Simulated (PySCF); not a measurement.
Constitutional and geometric isomers with formula C4H8. Gas-phase values, no solvent. One relaxed conformer stands for each flexible species; it need not be the lowest. Strings in code marks are SMILES.

Quantity: vertical ionisation energy (energy after one electron is removed minus that of the parent at the parent's geometry), in eV.

Level 1: TPSSh-D3(BJ)/def2-TZVP // CAM-B3LYP-D3(BJ)/def2-TZVP (PySCF)
Level 2: B3LYP/6-31G* // CAM-B3LYP-D3(BJ)/def2-TZVP (PySCF)
Level 3: PBE/6-31G* // CAM-B3LYP-D3(BJ)/def2-TZVP (PySCF)
Level 4: minus the HOMO energy of TPSSh-D3(BJ)/def2-TZVP // CAM-B3LYP-D3(BJ)/def2-TZVP (PySCF)

```tsv
species	level 2	level 3	level 4
`C/C=C/C`	8.96	8.87	6.29
`C=C(C)C`	9.11	9.05	6.42
`C=CCC` (C–C–C–C torsion 120°)	9.47	9.40	6.72
`C/C=C\C`	8.97	8.88	6.29
```

Task: What does level 1 give for each, and how far do the other levels lie from it on average?

Result: 
- `C/C=C/C`: 9.02
- `C=C(C)C`: 9.16
- `C=CCC` (C–C–C–C torsion 120°): 9.52
- `C/C=C\C`: 9.03
Mean absolute difference from level 1, which has limits of its own, over these rows (drawn at random from the members that have all these levels): level 2 0.051 eV, level 3 0.128 eV, level 4 2.75 eV.
